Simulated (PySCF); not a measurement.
# What builds the first ionisation energy along the alkaline earths

All values are computed (PySCF 2.14, energy differences of UHF-based or UKS calculations, no spin-orbit coupling). Each column adds one step, in eV (sums use unrounded values): valence MP2, valence CCSD, valence triples, then the next inner shell at CCSD(T) (Be 1s, Mg 2s 2p, Ca 3s 3p, Sr 4s 4p, Ba 5s 5p, Ra 6s 6p). References (NIST) marked * lie between the lowest fine-structure levels; the others compare directly ((s) semi-empirical, (t) theoretical).

```json
{"element": "Be [He] 2s2 → [He] 2s1 (aug-cc-pCVTZ-DK, spin-free X2C)", "UHF": "8.044", "+ MP2": "0.782", "+ CCSD": "0.464", "+ (T)": "0.000", "+ inner shell": "0.014", "sum": "9.304", "reference": "9.323"}
{"element": "Mg [Ne] 3s2 → [Ne] 3s1 (aug-cc-pCVTZ-DK, spin-free X2C)", "UHF": "6.616", "+ MP2": "0.648", "+ CCSD": "0.271", "+ (T)": "0.000", "+ inner shell": "0.074", "sum": "7.609", "reference": "7.646"}
{"element": "Ca [Ar] 4s2 → [Ar] 4s1 (aug-cc-pwCVTZ-X2C, spin-free X2C)", "UHF": "5.137", "+ MP2": "0.555", "+ CCSD": "0.226", "+ (T)": "0.000", "+ inner shell": "0.167", "sum": "6.085", "reference": "6.113"}
{"element": "Sr [Kr] 5s2 → [Kr] 5s1 (aug-cc-pwCVTZ-X2C, spin-free X2C)", "UHF": "4.744", "+ MP2": "0.515", "+ CCSD": "0.192", "+ (T)": "0.000", "+ inner shell": "0.209", "sum": "5.660", "reference": "5.695"}
{"element": "Ba [Xe] 6s2 → [Xe] 6s1 (aug-cc-pwCVTZ-X2C, spin-free X2C)", "UHF": "4.271", "+ MP2": "0.477", "+ CCSD": "0.178", "+ (T)": "0.000", "+ inner shell": "0.234", "sum": "5.159", "reference": "5.212"}
{"element": "Ra [Rn] 7s2 → [Rn] 7s1 (aug-cc-pwCVTZ-X2C, spin-free X2C)", "UHF": "4.327", "+ MP2": "0.436", "+ CCSD": "0.142", "+ (T)": "0.000", "+ inner shell": "0.288", "sum": "5.193", "reference": "5.278"}
```

What remains against the references is mostly basis incompleteness.

Task: What share of the correlation contribution for Ra comes from the inner shell?

Result: The four steps add to 0.866 eV, of which the inner shell gives 0.288 eV, or 33 %.
